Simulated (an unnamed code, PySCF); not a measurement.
Gas-phase reaction (SMILES): CSC + S (H2S) → 2 CS (CH4S) [methanethiol]; bond separation energy.

Each molecule is optimised on its own at B3LYP-D3(BJ)/def2-TZVP (unnamed code). Correlated levels leave the core frozen unless marked. No spin-orbit coupling. No relativistic terms. Basis-set limits of correlation are two-point, X^-3; Hartree-Fock from the larger set. [CCSD(T)-MP2]/basis is that difference in the basis named. Thermal terms are rigid-rotor harmonic-oscillator values from B3LYP-D3(BJ) frequencies (PySCF) at 298.15 K and 1 atm. 1 Eh = 627.5095 kcal/mol.

```json
[
 {"species": "CSC", "E, RI-MP2/CBS(aug-cc-pV(T+d)Z,aug-cc-pV(Q+d)Z)+[CCSD(T)-MP2]/aug-cc-pV(T+d)Z (unnamed code) (Eh)": "-477.48489", "E, r2SCAN-D4/def2-TZVPD (unnamed code + dftd4) (Eh)": "-477.97461", "H - E (Eh)": "0.08124", "G - E (Eh)": "0.04907"},
 {"species": "CS (CH4S)", "E, RI-MP2/CBS(aug-cc-pV(T+d)Z,aug-cc-pV(Q+d)Z)+[CCSD(T)-MP2]/aug-cc-pV(T+d)Z (unnamed code) (Eh)": "-438.22550", "E, r2SCAN-D4/def2-TZVPD (unnamed code + dftd4) (Eh)": "-438.67223", "H - E (Eh)": "0.05042", "G - E (Eh)": "0.02163"},
 {"species": "S (H2S)", "E, RI-MP2/CBS(aug-cc-pV(T+d)Z,aug-cc-pV(Q+d)Z)+[CCSD(T)-MP2]/aug-cc-pV(T+d)Z (unnamed code) (Eh)": "-398.97028", "E, r2SCAN-D4/def2-TZVPD (unnamed code + dftd4) (Eh)": "-399.37410", "H - E (Eh)": "0.01881", "G - E (Eh)": "-0.00454"}
]
```

**Question.** Work out ΔE and ΔH, ΔG, ΔS and the equilibrium constant at 298.15 K at the first level, then ΔH at the second.

**Answer.** 
1. ΔE = [2×(-438.22550)] - [(-477.48489) + (-398.97028)] = 0.00417 Eh = 2.6 kcal/mol at RI-MP2/CBS(aug-cc-pV(T+d)Z,aug-cc-pV(Q+d)Z)+[CCSD(T)-MP2]/aug-cc-pV(T+d)Z.
2. The terms H - E add up to 0.00079 Eh, so ΔH = (0.00417 + (0.00079))×627.5095 = 3.1 kcal/mol.
3. The terms G - E add up to -0.00127 Eh, so ΔG = 1.8 kcal/mol, and ΔS = (0.00079 - (-0.00127))×627509.5/298.15 = 4.3 cal/(mol K).
4. log10 K = -ΔG/(RT ln 10) = -1.3, with RT ln 10 = 1.3642 kcal/mol.
5. At r2SCAN-D4/def2-TZVPD the same steps give ΔE = 2.7 and ΔH = 3.2 kcal/mol, a shift of +0.1 from the first level.
6. Tabulated enthalpies of formation (CSC -8.9 kcal/mol, G2/97 table; CS (CH4S) -5.5 kcal/mol, G2/97 table; S (H2S) -4.9 kcal/mol, G2/97 table) give ΔH = 2.8, so the errors are +0.3 and +0.4 kcal/mol; the tables hold anharmonic motion, scalar relativity, which both levels lack, and core correlation, which the frozen-core level lacks. G2/97 and CRC values are older and not checked against later work.
